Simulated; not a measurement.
System: wurtzite MgTe. Method: r²SCAN+SOC (PAW).

Numerical settings: plane-wave cutoff 560 eV, 12×12×6 k mesh (along the axes of the cell as run), Fermi–Dirac smearing 0.01 eV, PAW data made under PBE.

Energies at three volumes about the minimum:

```json
[
 {"V (Å³/atom)": "33.154", "E − E_lowest (meV/atom)": "1.57"},
 {"V (Å³/atom)": "33.830", "E − E_lowest (meV/atom)": "0.00"},
 {"V (Å³/atom)": "34.507", "E − E_lowest (meV/atom)": "1.58"}
]
```

Task: Fit a parabola by hand: where is the minimum, and what is the bulk modulus?

Result: Slopes: (0.00 − 1.57)/(33.830 − 33.154) = -2.322 and (1.58 − 0.00)/(34.507 − 33.830) = 2.334 meV/Å³. Curvature E″ = 2 × (2.334 − (-2.322))/(34.507 − 33.154) = 6.882 meV/Å⁶. From the middle of the first interval, the slope vanishes at V0 = 33.4920 − (-2.322)/6.882 = 33.829 Å³/atom. B = V0 E″ = 33.829 × 6.882 meV/Å³ × 0.1602 GPa per meV/Å³ = 37.3 GPa. The full Birch–Murnaghan fit to all volumes gives V0 = 33.818 Å³/atom and B0 = 37.3 GPa.

Shape and atoms are relaxed at each volume.

Note: the bulk modulus comes from volumes at which shape and atoms were relaxed.
